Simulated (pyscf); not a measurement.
Structures and frequencies: ωB97X-D3(BJ)/def2-SVP in PySCF. Correlated levels are frozen-core, on RHF or UHF. ΔMP2 is the change of the MP2 total energy from the triple- to the quadruple-zeta basis.

### Question
What is the homolytic dissociation enthalpy (298 K, CCSD(T)/def2-TZVPP + ΔMP2(QZVPP)) of the Al–O bond of H₃C–Al(CH₃)–OH (SMILES [CH3][Al]([CH3])[OH]), to [H₃C–Al–CH₃]• + OH•?

### Answer
Al–O to [H₃C–Al–CH₃]• + OH•: 131.7 kcal/mol. The radicals are drawn with the spin at the cut bond; how far it spreads was not checked. Other isomers of [H₃C–Al–CH₃]• were not searched in full and may lie lower. The CCSD(T) − MP2 part came from the unnamed code, without density fitting, on the same reference. Left out: the spin-orbit lowering of OH.
